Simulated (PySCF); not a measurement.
**Structure elucidation problem**

An unknown has the formula C$_{6}$H$_{12}$. Its calculated NMR data are:

1H NMR (400 MHz, computed): δ 6.17 (m, 1H), 5.37 (m, 1H), 5.35 (m, 1H), 2.02 (m, 2H), 1.58 (m, 1H), 0.89 (d, 6H).

13C{1H} NMR (computed): δ 153.7 (CH), 125.5 (CH2), 50.4 (CH2), 32.6 (CH), 24.9 (CH3, 2C).

How the numbers were obtained: GIAO PBE0/pcSseg-2 shieldings, geometry from PBE0-D3(BJ)/def2-TZVP, in PySCF 2.14 (isolated molecule, relativity neglected, fast rotation and ring inversion assumed for equivalent nuclei, one conformer).

Scale: 1H (σref 31.52) and 13C (σref 186.03) against TMS (reference shieldings calculated alike).

Deduce the structure.

## Answers


- The formula gives 1 degree of unsaturation (no ring in the answer).
- 5 carbon signals for 6 carbons: some carbons are equivalent by symmetry or fast rotation.
- Carbon types of the structure: 2 × CH, 2 × CH2, 2 × CH3, which accounts for all hydrogens.
- δC 153.7: alkene CH; as expected for a trigonal carbon in a double bond.
- δC 125.5: terminal =CH2 carbon; as expected for a trigonal carbon in a double bond.
- δC 50.4: allylic sp3 CH2; saturated and bonded to C and H only.
- δC 24.9: methyl carbon; saturated and bonded to C and H only.
- δH 5.37, 5.35: hydrogen on a terminal =CH2 carbon; a vinylic proton, deshielded by the sp2 carbon and the C=C anisotropy.
- δH 2.02: hydrogen on an allylic sp3 CH2; allylic position.
- δH 0.89: hydrogen on a methyl carbon; far from electronegative atoms and π systems.

Structure: 4-methyl-1-pentene (C=CCC(C)C).

The data come from this structure; uniqueness wasn't tested.

Shifts are as computed. Against solution values, carbons near 30 ppm lie about +3 ppm off and those near 130 ppm about +9 ppm. Of 1309 compounds with measured shifts, 239 miss one by over three times the rms of a fit or turn the order of signals round; such compounds aren't used in these exercises. Multiplicities follow the n + 1 count of equivalent neighbours, as no J values were calculated; m marks all less simple cases, F and P coupling included.

Timing: the PBE0/pcSseg-2 NMR shielding run behind this (18 atoms in its input) took 3.5 min on 2 threads of Intel Xeon at 2.5 GHz, with a peak memory of 2.7 GiB. The host was shared with other jobs.
